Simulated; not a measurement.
Born–Oppenheimer molecular dynamics of CLiO (3 atoms, charge 1, multiplicity 1). It starts from a relaxed structure.

The calculation used RKS PBE/def2-SVP.

```yaml
ensemble: NVT, Langevin thermostat
time_step: 1 fs
steps_asked: 400
set_temperature: 700 K
friction: 0.01 /fs
seed: 987272
```

First frame:

```xyz
3
Properties=species:S:1:pos:R:3
Li -1.253 1.199 -0.551
C 0.237 -0.227 0.104
O 1.016 -0.972 0.447
```

(1) What does the run give?

(2) What happens to the structure?

(3) How do temperature and energy run in time?

Results:

(1) All steps were run.

| Property | Result |
| --- | --- |
| steps done | 400 |
| time covered | 400 fs |
| mean temperature over the second half | 824 K |
| spread of the potential energy over the second half | 28.9 meV per atom |
| mean potential energy of the second half above the start | 59.7 meV per atom |

The mean temperature of the second half is 18 % above the set value. A run of 0.4 ps of so small a system gives no equilibrium averages. Limits of this set-up: the dipole of an ion depends on the origin.

(2) The same pairs are bonded in the first frame and the last. Pairs count as bonded within 1.25 times the sum of covalent radii (0.12 Å more for H–H). The details hang on the random start.

(3) 
```json
{"time (fs)": "0.0", "T (K)": "467", "potential energy less start (eV)": "0.000"}
{"time (fs)": "20.0", "T (K)": "201", "potential energy less start (eV)": "0.098"}
{"time (fs)": "40.0", "T (K)": "504", "potential energy less start (eV)": "0.027"}
{"time (fs)": "60.0", "T (K)": "275", "potential energy less start (eV)": "0.046"}
{"time (fs)": "80.0", "T (K)": "185", "potential energy less start (eV)": "0.083"}
{"time (fs)": "100.0", "T (K)": "242", "potential energy less start (eV)": "0.101"}
{"time (fs)": "120.0", "T (K)": "642", "potential energy less start (eV)": "0.050"}
{"time (fs)": "140.0", "T (K)": "467", "potential energy less start (eV)": "0.197"}
{"time (fs)": "160.0", "T (K)": "428", "potential energy less start (eV)": "0.221"}
{"time (fs)": "180.0", "T (K)": "261", "potential energy less start (eV)": "0.263"}
{"time (fs)": "200.0", "T (K)": "751", "potential energy less start (eV)": "0.123"}
{"time (fs)": "220.0", "T (K)": "1114", "potential energy less start (eV)": "0.052"}
{"time (fs)": "240.0", "T (K)": "302", "potential energy less start (eV)": "0.281"}
{"time (fs)": "260.0", "T (K)": "810", "potential energy less start (eV)": "0.114"}
{"time (fs)": "280.0", "T (K)": "762", "potential energy less start (eV)": "0.188"}
{"time (fs)": "300.0", "T (K)": "383", "potential energy less start (eV)": "0.256"}
{"time (fs)": "320.0", "T (K)": "958", "potential energy less start (eV)": "0.141"}
{"time (fs)": "340.0", "T (K)": "552", "potential energy less start (eV)": "0.226"}
{"time (fs)": "360.0", "T (K)": "721", "potential energy less start (eV)": "0.334"}
{"time (fs)": "380.0", "T (K)": "1854", "potential energy less start (eV)": "0.058"}
{"time (fs)": "400.0", "T (K)": "1052", "potential energy less start (eV)": "0.143"}
```

Time of the run: 9.2 min on 1 CPU thread of a shared host.
